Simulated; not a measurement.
C4H11N can be A, `CCCCN`, or B, `CCNCC`.

Calculated with an electronic-structure code (gas phase, PBE0-D4/def2-TZVP geometries, no zero-point term in ΔE). CCSD(T)/CBS is the MP2 limit (def2-TZVPP, def2-QZVPP) plus CCSD(T) − MP2 in def2-TZVPP, frozen cores. Functionals use def2-TZVPP. B3LYP here is the variant with VWN-RPA as its local correlation; programs differ in this. Each species was taken in one conformer, which may not be the lowest.

A:

```xyz
16

C     0.630   -1.803    0.103
C     0.499   -0.677   -0.909
C     0.659    0.712   -0.305
C    -0.380    1.072    0.745
N    -1.727    0.984    0.201
H    -0.179   -1.777    0.836
H     1.577   -1.742    0.647
H     0.592   -2.779   -0.387
H    -0.477   -0.742   -1.398
H     1.253   -0.803   -1.693
H     0.620    1.460   -1.107
H     1.653    0.807    0.149
H    -0.313    0.372    1.583
H    -0.134    2.065    1.153
H    -2.418    1.178    0.914
H    -1.856    1.672   -0.532
```

B:

Z-matrix (Å, degrees):
```
C
C 1 1.524
H 1 1.094 2 110.9
H 1 1.093 2 110.7 3 -119.5
H 1 1.092 2 111.9 3 120.5
N 2 1.449 1 116.5 3 -58.6
H 2 1.096 1 109.4 3 179.3
H 2 1.095 1 109.2 3 63.6
C 6 1.448 2 115.4 1 -63.7
H 6 1.014 2 110.1 1 61.3
C 9 1.514 6 110.7 2 -176.5
H 9 1.096 6 107.4 2 -56.8
H 9 1.103 6 113.6 2 60.3
H 11 1.092 9 110.6 6 57.4
H 11 1.092 9 111.0 6 178.3
H 11 1.094 9 110.9 6 -62.2
```

Task: Which is lower in electronic energy at CCSD(T)/CBS, and by how much? (Estimate.)

Result: the program gave: A, by 5.4 kcal/mol.

Task: Give E(B) − E(A) in kcal/mol with B2PLYP, CCSD/def2-TZVPP, PBE0-D4, ωB97M-V, r2SCAN-D4, MP2/def2-TZVPP, B3LYP. (Estimate.)

Result: The calculation gave: B2PLYP 4.5, CCSD/def2-TZVPP 5.3, PBE0-D4 4.8, ωB97M-V 5.1, r2SCAN-D4 4.6, MP2/def2-TZVPP 5.7, B3LYP 3.8. None reverses the order clearly.

Largest T1 diagnostic: 0.009.

In def2-TZVPP, CCSD(T) changes the Hartree–Fock value by +1.3 kcal/mol (the triples alone add +0.0 kcal/mol) and MP2 changes it by +1.8 kcal/mol.

Wall times of runs on species here (16 atoms): PBE0-D4/def2-TZVPP single point (2 runs), 1.9 to 3.5 s each; r2SCAN-D4/def2-TZVPP single point (2 runs), 2.7 to 6.5 s each; B97M-V/def2-TZVPP single point, 11 s; PBE0-D4/def2-TZVP relaxation (2 runs), 16 to 24 s each; PBE0-D4/def2-TZVP vibrational analysis, 4 min; CCSD(T)/def2-TZVPP single point (2 runs), 2.9 to 18 min each. They ran on 4 threads of Arm Neoverse V2 or Intel Xeon 6975P-C. The hosts were shared, and the program was a development build.
